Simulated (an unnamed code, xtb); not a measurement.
# C4H5FN+: which of two isomers lies lower

Structure a: `C[c+]1nc1CF`, a singlet. Structure b: `C#[N+]CC(=C)F`, a singlet. Both are isolated ions in the gas phase, relaxed with PBE-D3(BJ)/def2-SVP; the shapes shown needn't be the lowest conformers.

a (Å):

```yaml
atoms:
  - { symbol: C, position_ang: [-0.8264, 2.2189, -1.7126] }
  - { symbol: C, position_ang: [-0.8380, 1.4665, -0.4761] }
  - { symbol: C, position_ang: [-0.3273, 0.7548, 0.5854] }
  - { symbol: C, position_ang: [0.6596, 0.0968, 1.4491] }
  - { symbol: F, position_ang: [1.9187, 0.2147, 0.9711] }
  - { symbol: N, position_ang: [-1.6526, 0.9927, 0.4888] }
  - { symbol: H, position_ang: [-1.8467, 2.4874, -2.0427] }
  - { symbol: H, position_ang: [-0.2843, 1.6339, -2.4889] }
  - { symbol: H, position_ang: [-0.2077, 3.1332, -1.5578] }
  - { symbol: H, position_ang: [0.5527, 0.5446, 2.4712] }
  - { symbol: H, position_ang: [0.3454, -0.9746, 1.5503] }
```

b (Å):

```yaml
atoms:
  - { symbol: C, position_ang: [-0.2531, -2.1272, -0.1010] }
  - { symbol: C, position_ang: [-0.9054, 0.3268, 0.4028] }
  - { symbol: C, position_ang: [0.2366, 1.2221, -0.0220] }
  - { symbol: C, position_ang: [0.8653, 2.0978, 0.7696] }
  - { symbol: F, position_ang: [0.5214, 1.0561, -1.3214] }
  - { symbol: N, position_ang: [-0.5806, -1.0512, 0.1627] }
  - { symbol: H, position_ang: [0.0518, -3.1531, -0.3433] }
  - { symbol: H, position_ang: [-1.1424, 0.4309, 1.4809] }
  - { symbol: H, position_ang: [-1.8276, 0.5269, -0.1890] }
  - { symbol: H, position_ang: [0.6101, 2.1843, 1.8344] }
  - { symbol: H, position_ang: [1.6356, 2.7620, 0.3506] }
```

Question: Which of the two would you expect CCSD(T)/def2-SVP + ΔMP2/def2-TZVPP electronic energies to favour?

Answer: Structure b; the calculation gives E(b) − E(a) = −91.9 kJ/mol.

How the difference moves with the method:

```
                             level             geometry  E(b) − E(a) (kJ/mol)  departure from the last row (kJ/mol)  job, with rough time for the two
                          GFN2-xTB             GFN2-xTB                  −100.2                                  −8.3                      optimisation
                         HF/STO-3G             GFN2-xTB                   −20.1                                 +71.8              single point, 0.32 s
                r2SCAN-D4/def2-SVP             GFN2-xTB                   −61.4                                 +30.5               single point, 4.1 s
               PBE-D3(BJ)/def2-SVP  PBE-D3(BJ)/def2-SVP                   −64.3                                 +27.6                optimisation, 32 s
                       HF/def2-SVP  PBE-D3(BJ)/def2-SVP                   −56.7                                 +35.2           part of the CCSD(T) run
                      MP2/def2-SVP  PBE-D3(BJ)/def2-SVP                   −99.9                                  −8.0           part of the CCSD(T) run
                  CCSD(T)/def2-SVP  PBE-D3(BJ)/def2-SVP                   −99.7                                  −7.8                      single point
CCSD(T)/def2-SVP + ΔMP2/def2-TZVPP  PBE-D3(BJ)/def2-SVP                   −91.9                                                      single point, 46 s
```

As drawn, b has 1 C≡N, 1 C–N, 1 C=C in place of 1 C–C, 2 C∷N, 1 C∷C (∷ is an aromatic bond). Structure a has a 3-membered ring (with an aromatic ring), b no ring.

The levels shown agree on the order. The largest departure from CCSD(T)/def2-SVP + ΔMP2/def2-TZVPP is that of HF/STO-3G, 71.8 kJ/mol. The last row adds to CCSD(T) the change of the MP2 difference between the two basis sets, here +7.8 kJ/mol.

With harmonic frequencies from PBE-D3(BJ)/def2-SVP (ideal gas, rigid rotor, one conformer each, 298.15 K, 1 atm): on the last row, ΔE + ΔZPE = −90.2 kJ/mol. A mode under 50 cm⁻¹ makes harmonic enthalpies and free energies unreliable, so none is given.

The correlated steps freeze 6 core orbitals. Programs: unnamed code, xtb 6.7.1; the last row on 2 threads of Arm Neoverse V1 on a shared host.
